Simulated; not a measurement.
Trial structure: Formaldehyde (intended: SMILES C=O), positions of C1 and O2 exchanged.

```xyz
4

C      1.1676    -0.2456     0.0056
O      0.0004    -0.0013    -0.0004
H     -0.7765    -0.7834    -0.0107
H     -0.3915     1.0303     0.0055
```
Charge 0, spin multiplicity 1.

**Question.** Does this structure survive relaxation with PBE/def2-TZVP, restricted as run, and what comes out?

**Answer.** After 19 energy evaluations the energy has fallen by 80.3 kJ/mol and it ends as a complex of COH + H (H3 stays on oxygen, so the fragment is not formyl; closest contact O2···H4 1.8 Å). Against the start: No longer counted as bonds: O2–H4 (1.10 → 1.81 Å). The end point (Cs): minimum on the restricted surface, which cannot properly describe separation into two radicals.

Final geometry:
```xyz
4

C      1.3141    -0.4913     0.0299
O      0.1284    -0.1474     0.0022
H     -0.6335    -0.7633    -0.0216
H     -0.8090     1.4020    -0.0105
```

Another start of this set ends 626.7 kJ/mol lower at this level (the intended structure, SMILES C=O; C2v). Bonds are judged by distance (1.2 times the sum of covalent radii, 1.32 for bridging hydrogen, 1.5 where pieces are held stiffly; atoms across a flat four-ring of two O, N, S or halogen bridges, and doubly bridged s-block atoms, are not joined).
